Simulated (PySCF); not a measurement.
H3N, charge -1, doublet, at the geometry of the source list (a state made from the parent by changing its charge; the spin is typed, not shown lowest) (in this run its highest filled SCF level lies above zero, so its values depend strongly on the basis, on diffuse functions most of all); PySCF with CCSD/6-31G.

A correct input:

The PySCF input:
```python
from pyscf import gto, scf, cc

mol = gto.Mole()
mol.atom = '''
N 
H  1 1.012867
H  1 1.012859 2 107.585716
H  1 1.012870 3 107.582142 2 115.648352
'''
mol.basis = '6-31g'
mol.charge = -1
mol.spin = 1
mol.verbose = 5
mol.build()

mf = scf.UHF(mol)
mf.kernel()

mycc = cc.CCSD(mf)
mycc.kernel()
print('E(CCSD) = %.10f' % mycc.e_tot)
mf.analyze()
```

It converges to -56.09230 Eh.

Edit:
```diff
 mol.spin = 1
+mol.max_memory = 4
 mol.build()
```

Task: Predict the outcome of the edited job.

Result: max_memory was typed in GB, but PySCF reads MB. The program accepts it and gives the same energy as the correct input, -56.09230 Eh, so here the slip does no harm.

Edit:
```diff
 mf = scf.UHF(mol)
+mf.max_cycle = 2
 mf.kernel()
```

Task: What happens when this is run?

Result: The correlated step ran on an unconverged SCF. The run doesn't converge: `SCF not converged.`.

Edit:
```diff
 mf = scf.UHF(mol)
-mf.kernel()
+mf.kernel
+print('E =', mf.e_tot)
 print('E(CCSD) = %.10f' % mycc.e_tot)
-mf.analyze()
```

Task: What does the program do after this edit?

Result: mf.kernel was named but not called. The script prints E = 0, as no SCF has run by then; the correlated step runs the SCF itself and ends at -56.09230 Eh, so the printed SCF energy alone is wrong.

Edit:
```diff
 mol.charge = -1
-mol.spin = 1
+mol.spin = 2
 mol.build()
```

Task: What happens when this is run?

Result: spin was given the multiplicity 2S+1, but PySCF reads 2S. The program stops before any SCF cycle: `RuntimeError: Electron number 11 and spin 2 are not consistent`.
